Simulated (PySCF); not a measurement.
Gas-phase reaction: C₄H₆ (butadiene) + 2 H ⇌ C₄H₈ (1-butene)

Computed with PySCF and rigid-rotor harmonic-oscillator thermochemistry at 1 bar. Table values come from the NASA 1993 polynomials. † marks an energy on the PBE0/def2-TZVP geometry and frequencies; other levels use their own. MP2 freezes the core. 6-31G* has spherical d functions here. Open shells (unrestricted): H (multiplicity 2); the rest are closed-shell singlets. B3LYP is the form with VWN-RPA correlation. MP2 isn't extrapolated to the basis-set limit.

Levels: a) PBE0/def2-TZVP; b) PBE/def2-SVP; c) HF/def2-TZVP†; d) MP2/def2-SVP†; e) B3LYP/6-31G*.

Order the levels by the distance of their ΔH°(298 K) from the table for this reaction, closest first.

e (-1 kJ), a (+10 kJ), b (+21 kJ), d (+32 kJ), c (+112 kJ)

The table gives -547 kJ. The order holds for this reaction alone, and for the 1993 entries, some of which have been revised since.
